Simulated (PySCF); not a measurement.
Order these species by their calculated properties.

Each SMILES stands for a single optimised conformer of the isolated species, non-relativistic unless stated; the electronic structure was computed with PySCF and density fitting.

Dipoles, sizes and rotational constants follow the conformer. The torsions of the flexible species, by atom-mapped SMILES:
- `[CH3:1][CH2:2][CH2:3][CH3:4]`: C1–C2–C3–C4 179°
- `[CH3:1][CH2:2][PH:3][CH2:4][CH3:5]`: C1–C2–P3–C4 169°, C2–P3–C4–C5 -169°

Question: Rank by HOMO energy, lowest first (CAM-B3LYP/aug-cc-pVTZ at PBE0-D3(BJ)/def2-TZVP geometries).
A. `C=C(C)C` (C4H8)
B. `C/C=C\C` (C4H8)
C. `CC1CC1` (C4H8)
D. `C#N` (HCN)
E. `CC(C)C` (C4H10)

Answer: D (-11.93 eV), E (-10.43 eV), C (-9.29 eV), A (-8.38 eV), B (-8.23 eV).

Question: Rank by dipole moment, lowest first (CAM-B3LYP/aug-cc-pVTZ at PBE0-D3(BJ)/def2-TZVP geometries).
A. `C(CC)C` (C4H10)
B. `C#N` (HCN)
C. `C=C(C)C` (C4H8)
D. `C/C=C\C` (C4H8)

Answer: A (0.00 D), D (0.26 D), C (0.59 D), B (3.10 D).

Question: Rank by HOMO–LUMO gap, lowest first (CAM-B3LYP/aug-cc-pVTZ at PBE0-D3(BJ)/def2-TZVP geometries).
A. `CC1CC1` (C4H8)
B. `C(C)(C)C` (C4H10)
C. `C/C=C\C` (C4H8)
D. `C#N` (HCN)
E. `C=C(C)C` (C4H8)

Answer: C (8.51 eV), E (8.63 eV), A (9.64 eV), B (10.71 eV), D (12.14 eV).

Question: Rank by lowest singlet excitation, lowest first (TDDFT CAM-B3LYP/aug-cc-pVTZ at PBE0-D3(BJ)/def2-TZVP geometries).
A. `CC1CC1` (C4H8)
B. `CC(C)C` (C4H10)
C. `C=C(C)C` (C4H8)
D. `C#N` (HCN)

Answer: C (6.18 eV), A (7.15 eV), D (7.72 eV), B (8.22 eV).

Question: Rank by smallest rotational constant, lowest first (PBE0-D3(BJ)/def2-TZVP).
A. `CCPCC` (C4H11P)
B. `C/C=C\C` (C4H8)
C. `C#N` (HCN)
D. `C(C)CC` (C4H10)
E. `C=C(C)C` (C4H8)
F. `CC1CC1` (C4H8)

Answer: A (1.557 GHz), D (3.443 GHz), B (4.123 GHz), E (4.677 GHz), F (5.641 GHz), C (44.971 GHz).

Q: Give the two extremes of that set in cm⁻¹.

A: `CCPCC`: 0.0519 cm⁻¹; `C#N` (HCN): 1.5001 cm⁻¹.

Question: Rank by electronic spatial extent ⟨r²⟩ about the centre of nuclear charge, lowest first (CAM-B3LYP/aug-cc-pVTZ at PBE0-D3(BJ)/def2-TZVP geometries).
A. `CC1CC1` (C4H8)
B. `C=C(C)C` (C4H8)
C. `C#N` (HCN)
D. `C/C=C\C` (C4H8)

Answer: C (50 bohr²), A (297 bohr²), B (323 bohr²), D (352 bohr²).

Q: By how much do the two ends of that ranking differ?

A: By 302 bohr², between `C/C=C\C` and `C#N` (HCN).

Wall time of the runs: TDDFT CAM-B3LYP/aug-cc-pVTZ (6 runs, 3 to 14 atoms), 1.6 s to 2.3 min each; PBE0-D3(BJ)/def2-TZVP geometry optimisation (6 runs, 3 to 16 atoms), 3.5 s to 2.7 min each. They ran on 1 to 2 threads of various AMD EPYC, Arm Neoverse and Intel Xeon processors. This isn't a like-for-like benchmark. The hosts were shared with other jobs.
